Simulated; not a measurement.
`CC(Cl)C=N` + `C/N=C/O` → `CN=C(O)C=N` + `CCCl`  (formal exchange of groups at a C–C bond)

Calculated with an electronic-structure code (gas phase, PBE0-D4/def2-TZVP geometries, no zero-point term in ΔE). CBS: MP2 limit from def2 TZ/QZ plus the TZ coupled-cluster correction, frozen cores. DFT in def2-TZVPP. B3LYP here is the variant with VWN-RPA as its local correlation; programs differ in this. One conformer a species, not always the lowest.

```csv
level,ΔE (kcal/mol),difference from CCSD(T)/CBS
PBE-D4,0.1,-0.4
r2SCAN-D4,-0.2,-0.7
PBE0-D4,0.3,-0.2
B3LYP-D4,0.2,-0.3
ωB97X-V,0.6,0.1
ωB97M-V,0.9,0.4
B2PLYP,0.4,-0.1
PBE,0.0,-0.5
r2SCAN,-0.2,-0.7
PBE0,0.2,-0.3
B3LYP,0.0,-0.5
HF/def2-TZVPP,1.0,0.5
MP2/def2-TZVPP,1.1,0.6
SCS-MP2/def2-TZVPP,0.9,0.4
CCSD/def2-TZVPP,0.9,0.4
CCSD(T)/def2-TZVPP,0.6,0.1
HF/def2-QZVPP,1.0,0.5
MP2/def2-QZVPP,1.0,0.5
SCS-MP2/def2-QZVPP,0.8,0.3
HF/CBS(def2),1.0,0.5
MP2/CBS(def2),1.0,0.5
CCSD/CBS(def2),0.8,0.3
CCSD(T)/CBS,0.5,0
```

Largest T1 diagnostic among the species: 0.013.

CCSD(T)/CBS has its own doubt, a few kJ/mol and more with outer-core shells, so smaller differences from it don't rank the levels.

Wall times of runs on species here (8 to 12 atoms): PBE-D4/def2-TZVPP single point (4 runs), 1.2 to 2.6 s each; CCSD(T)/def2-TZVPP single point (4 runs), 21 s to 4.6 min each. They ran on 2 to 4 threads of Arm Neoverse V1 or Intel Xeon 6975P-C. The hosts were shared with other jobs. The program was a development build.
